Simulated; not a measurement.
Born–Oppenheimer molecular dynamics of C2H6S + H4N (14 atoms, charge 1, multiplicity 1). It goes on from the last frame of an earlier run, with new velocities.

Method: RKS r2SCAN/STO-3G.

| Property | Result |
| --- | --- |
| ensemble | NVT, Langevin thermostat |
| time step | 0.5 fs |
| steps asked | 318 |
| set temperature | 1000 K |
| friction | 0.02 /fs |
| seed | 948452 |

Frames 0.5 fs apart, positions in Å.

Velocities at 65.0 fs (Å/ps):

```
N 5.66 12.70 -4.81
H -7.46 23.34 1.11
H -31.92 -60.32 -0.10
H 23.65 -6.71 18.79
H -16.09 -5.05 -18.87
C 2.47 -5.38 3.66
S 0.73 6.65 4.85
C -3.38 -9.84 -0.51
H 27.67 33.91 -54.15
H -17.74 -30.52 12.73
H 6.12 -3.97 22.69
H -30.02 -1.07 29.58
H -32.94 -24.30 29.64
H 48.43 -35.75 22.08
```

```xyz
14
Properties=species:S:1:pos:R:3 time_fs=65.0 energy_less_start_eV=0.737 T=842
N -0.057 0.744 -1.980
H 0.602 1.115 -2.803
H 0.540 0.664 -0.595
H -0.573 -0.172 -1.931
H -0.839 1.465 -1.843
C 0.417 -1.086 1.000
S 1.332 0.549 0.651
C 0.158 1.601 1.568
H -0.075 -1.024 1.994
H 1.048 -1.988 0.816
H -0.296 -1.264 0.071
H 0.388 1.817 2.604
H 0.171 2.608 1.108
H -0.880 1.314 1.723
14
Properties=species:S:1:pos:R:3 time_fs=65.5 energy_less_start_eV=0.777 T=822
N -0.054 0.750 -1.982
H 0.596 1.125 -2.799
H 0.524 0.636 -0.598
H -0.560 -0.176 -1.924
H -0.846 1.462 -1.854
C 0.418 -1.089 1.001
S 1.332 0.552 0.653
C 0.156 1.596 1.568
H -0.061 -1.008 1.966
H 1.039 -2.003 0.823
H -0.293 -1.263 0.086
H 0.374 1.818 2.620
H 0.156 2.594 1.122
H -0.857 1.296 1.733
14
Properties=species:S:1:pos:R:3 time_fs=66.0 energy_less_start_eV=0.818 T=840
N -0.052 0.757 -1.984
H 0.586 1.133 -2.789
H 0.507 0.612 -0.608
H -0.547 -0.182 -1.920
H -0.851 1.459 -1.868
C 0.419 -1.091 1.001
S 1.332 0.555 0.656
C 0.155 1.591 1.568
H -0.049 -0.995 1.938
H 1.031 -2.014 0.833
H -0.289 -1.258 0.106
H 0.363 1.820 2.637
H 0.140 2.577 1.134
H -0.839 1.274 1.739
14
Properties=species:S:1:pos:R:3 time_fs=66.5 energy_less_start_eV=0.861 T=800
N -0.048 0.764 -1.986
H 0.575 1.138 -2.776
H 0.491 0.590 -0.622
H -0.532 -0.188 -1.919
H -0.855 1.454 -1.884
C 0.421 -1.093 0.999
S 1.331 0.557 0.659
C 0.153 1.586 1.570
H -0.039 -0.982 1.913
H 1.020 -2.026 0.845
H -0.284 -1.253 0.132
H 0.356 1.821 2.652
H 0.124 2.560 1.141
H -0.828 1.248 1.743
14
Properties=species:S:1:pos:R:3 time_fs=67.0 energy_less_start_eV=0.890 T=910
N -0.046 0.770 -1.988
H 0.560 1.137 -2.760
H 0.473 0.569 -0.639
H -0.511 -0.191 -1.924
H -0.858 1.447 -1.902
C 0.422 -1.095 0.997
S 1.331 0.559 0.662
C 0.153 1.581 1.571
H -0.033 -0.969 1.895
H 1.007 -2.036 0.858
H -0.280 -1.248 0.163
H 0.353 1.820 2.666
H 0.108 2.547 1.145
H -0.823 1.218 1.741
14
Properties=species:S:1:pos:R:3 time_fs=67.5 energy_less_start_eV=0.888 T=918
N -0.043 0.776 -1.989
H 0.544 1.134 -2.747
H 0.456 0.549 -0.659
H -0.488 -0.190 -1.936
H -0.860 1.440 -1.923
C 0.424 -1.097 0.994
S 1.330 0.562 0.664
C 0.153 1.575 1.574
H -0.032 -0.955 1.887
H 0.996 -2.044 0.874
H -0.278 -1.241 0.196
H 0.353 1.817 2.677
H 0.091 2.539 1.144
H -0.825 1.183 1.737
14
Properties=species:S:1:pos:R:3 time_fs=68.0 energy_less_start_eV=0.836 T=919
N -0.040 0.782 -1.988
H 0.529 1.127 -2.738
H 0.442 0.534 -0.683
H -0.465 -0.186 -1.956
H -0.862 1.431 -1.944
C 0.426 -1.098 0.991
S 1.329 0.564 0.667
C 0.152 1.571 1.577
H -0.039 -0.943 1.887
H 0.988 -2.049 0.893
H -0.279 -1.233 0.226
H 0.357 1.812 2.683
H 0.075 2.536 1.140
H -0.831 1.146 1.732
14
Properties=species:S:1:pos:R:3 time_fs=68.5 energy_less_start_eV=0.734 T=1001
N -0.037 0.788 -1.986
H 0.518 1.119 -2.735
H 0.432 0.526 -0.712
H -0.443 -0.183 -1.982
H -0.865 1.422 -1.966
C 0.428 -1.100 0.987
S 1.328 0.566 0.670
C 0.151 1.567 1.580
H -0.052 -0.929 1.896
H 0.983 -2.051 0.914
H -0.287 -1.226 0.252
H 0.365 1.805 2.685
H 0.059 2.538 1.132
H -0.836 1.107 1.724
14
Properties=species:S:1:pos:R:3 time_fs=69.0 energy_less_start_eV=0.584 T=1143
N -0.035 0.794 -1.983
H 0.513 1.110 -2.736
H 0.426 0.524 -0.744
H -0.420 -0.181 -2.013
H -0.871 1.414 -1.986
C 0.430 -1.101 0.983
S 1.327 0.568 0.673
C 0.150 1.563 1.585
H -0.068 -0.916 1.913
H 0.981 -2.050 0.938
H -0.302 -1.219 0.270
H 0.379 1.798 2.683
H 0.043 2.542 1.119
H -0.839 1.067 1.711
14
Properties=species:S:1:pos:R:3 time_fs=69.5 energy_less_start_eV=0.407 T=1209
N -0.033 0.799 -1.979
H 0.513 1.101 -2.743
H 0.426 0.528 -0.779
H -0.396 -0.180 -2.049
H -0.879 1.409 -2.002
C 0.433 -1.103 0.980
S 1.325 0.569 0.676
C 0.149 1.560 1.591
H -0.086 -0.906 1.934
H 0.980 -2.047 0.963
H -0.325 -1.213 0.279
H 0.396 1.792 2.677
H 0.026 2.545 1.104
H -0.839 1.030 1.694
14
Properties=species:S:1:pos:R:3 time_fs=70.0 energy_less_start_eV=0.251 T=1329
N -0.031 0.804 -1.975
H 0.520 1.092 -2.756
H 0.431 0.537 -0.815
H -0.372 -0.180 -2.087
H -0.888 1.407 -2.019
C 0.436 -1.104 0.976
S 1.324 0.571 0.678
C 0.146 1.557 1.598
H -0.104 -0.901 1.955
H 0.982 -2.044 0.989
H -0.352 -1.208 0.282
H 0.415 1.786 2.667
H 0.007 2.544 1.086
H -0.837 0.997 1.673
14
Properties=species:S:1:pos:R:3 time_fs=70.5 energy_less_start_eV=0.173 T=1311
N -0.029 0.808 -1.970
H 0.530 1.084 -2.773
H 0.437 0.551 -0.849
H -0.349 -0.179 -2.127
H -0.900 1.405 -2.036
C 0.438 -1.105 0.973
S 1.323 0.571 0.681
C 0.142 1.553 1.606
H -0.121 -0.900 1.971
H 0.987 -2.042 1.014
H -0.383 -1.204 0.282
H 0.434 1.778 2.655
H -0.012 2.541 1.067
H -0.832 0.966 1.646
```

Of the whole run (159 fs, mean temperature of the second half 1096 K): A run of 0.16 ps of so small a system gives no equilibrium averages. Limits of this set-up: minimal basis, the dipole of an ion depends on the origin.

The run took 20 min on 1 thread of Arm Neoverse V1, on a shared host, peak memory 0.11 GiB.
